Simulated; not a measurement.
`CBF`. Total charge 0; spin multiplicity 1.

```xyz
7

C    -0.472    0.249    0.434
B     0.592   -0.306   -0.551
F     1.352   -1.339   -0.212
H    -0.513   -0.281    1.387
H    -1.462    0.214   -0.036
H    -0.282    1.311    0.623
H     0.785    0.152   -1.646
```

(1) List the harmonic frequencies (cm⁻¹, unscaled) at PBE0-D4/def2-TZVP. (Best estimate.)

(2) Is this a minimum?

(3) Give the ideal-gas thermochemistry at 298.15 K and 1 bar (rigid rotor, harmonic oscillator; point group Cs, symmetry number 1).

(4) And at 400, 500, 600, 800 and 1000 K?

## Answers

(1) The calculation gave: 67, 395, 624, 785, 996, 1027, 1118, 1299, 1367, 1446, 1459, 2593, 3037, 3096, 3144.

(2) Yes, all 15 modes are real.

(3) Zero-point energy 134.3 kJ/mol; H(298) − E = 148.1 kJ/mol; entropy 274.8 J/(mol·K), of which translation 156.6, rotation 92.4, vibration 25.8; G(298) − E = 66.1 kJ/mol. Modes under 100 cm⁻¹ are hindered rotations or soft bends, so the harmonic entropy is rough.

(4) 
```csv
T (K),H − E (kJ/mol),S (J/mol/K),G − E (kJ/mol)
400,154.9,294.4,37.1
500,162.7,311.9,6.8
600,171.6,328.0,-25.2
800,191.8,356.9,-93.7
1000,214.5,382.2,-167.7
```

Wall times of runs on this molecule (7 atoms): PBE0-D4/def2-TZVP relaxation, 18 s; PBE0-D4/def2-TZVP vibrational analysis, 48 s. They ran on 2 threads of AMD EPYC 7R13. The hosts were shared with other jobs. The program was a development build.
